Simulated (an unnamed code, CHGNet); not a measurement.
Equilibrium volume per atom (Å³/atom) of solids drawn from the class of elemental solids other than molecular ones, at two levels: the machine-learned potential CHGNet-r²SCAN (trained on r²SCAN data), and r²SCAN (unnamed code, PAW).

```
solid             CHGNet-r²SCAN  r²SCAN  shift (%)
----------------  -------------  ------  ---------
hcp Tc                    14.31   14.20       -0.8
hcp Y                     33.70   33.48       -0.7
hcp Co                    10.65   10.64       -0.1
hcp Zr                    23.38   23.50       +0.5
α-phase Ga                19.47   19.19       -1.4
hcp Re                    14.81   14.70       -0.7
hcp Hf                    22.26   22.35       +0.4
hcp Sc                    25.21   24.92       -1.2
white tin (β-Sn)          33.01   27.59      -16.4
```

The shifts run from -16.4 % to +0.5 %, with a median of -0.7 %. The largest, for tin, compares two different structures: CHGNet-r²SCAN doesn't hold white tin, and its relaxation ends in a tetragonal cell with c nearly as long as a (5.01 and 5.14 Å), whereas in white tin c is much shorter than a.

Of 9 rows, r²SCAN is the larger in 2 and the smaller in 7.

The unnamed code's runs of these crystals have no spin polarisation, but for hcp Co. Meta-GGAs and exact exchange favour moments, which can bear on hcp Y, hcp Co, hcp Sc.

Density-functional runs with spin start from parallel moments for hcp Co.

Spin–orbit coupling is left out, also for the solids with elements from indium on (hcp Re, hcp Hf, white tin (β-Sn)); its size isn't shown.

The unnamed code's density-functional and Hartree–Fock values are scalar-relativistic unless marked +SOC, with PAW data made under PBE.
